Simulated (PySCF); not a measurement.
Diamond: correlation energy from several methods in one and the same small orbital space (PySCF; 2 atoms at the zone centre, 8 electrons in 22 orbitals, empty ones MP2 natural orbitals of a TZ basis, lattice constant set to 4.6371 Å). Its volume lies 120 % above that of the crystal's usual cell. It tests the methods against each other and lies far from the crystal's limit.

Full CI gives -4.8974 eV per atom.

What share of it do MP2, CCSD, CCSD(T), CCSDT, CCSDT(Q) recover?

MP2 71.7 %; CCSD 90.2 %; CCSD(T) 96.8 %; CCSDT 97.2 %; CCSDT(Q) 99.0 %.

```tsv
method	E_corr (eV per atom)	share of full CI (%)	error (meV)
MP2	-3.5116	71.7	1386
CCSD	-4.4181	90.2	479
CCSD(T)	-4.7395	96.8	158
CCSDT	-4.7597	97.2	138
CCSDT(Q)	-4.8479	99.0	49
full CI	-4.8974	100.0	0
```

The Hartree–Fock determinant has a weight of 0.58 in the full CI state.

MP2, (T) and (Q) use filled levels shifted down by the Madelung term, which in so small a cell is about as large as the whole Hartree–Fock gap (14.2 against 13.8 eV), so these rows hang on it.
